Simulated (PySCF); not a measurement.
acetic acid (C2H4O2), SMILES C(O)(=O)C. Atoms are numbered in the order given.

```xyz
8

C      0.1104     1.3881     0.0000
C     -0.1217    -0.0928     0.0000
O      1.0340    -0.7765     0.0000
O     -1.1928    -0.6378     0.0000
H     -0.8514     1.9116     0.0000
H      0.6983     1.6735     0.8846
H      0.6983     1.6735    -0.8846
H      0.7927    -1.7156     0.0000
```

Geometry optimised at PBE0-D3(BJ)/def2-SVP. One conformer was computed; it need not be the lowest.

Two levels are set side by side: PBE/pcJ-1 (PySCF) and B3LYP/pcJ-1 (PySCF). One-bond couplings, all four terms, same geometry. Isotopes: 13C, 17O, 1H. Differences are taken from unrounded values.

| quantity | B3LYP | PBE | PBE minus B3LYP |
|---|---|---|---|
| ¹J(C1,C2) (Hz) | 62.9 | 55.3 | -7.6 |
| ¹J(C1,H5) (Hz) | 143.5 | 131.9 | -11.6 |
| ¹J(C1,H6) (Hz) | 133.4 | 121.1 | -12.3 |
| ¹J(C1,H7) (Hz) | 133.4 | 121.1 | -12.3 |

Rough cost on one machine, each run with all the roots and properties that it gave: B3LYP against PBE about 2 times.
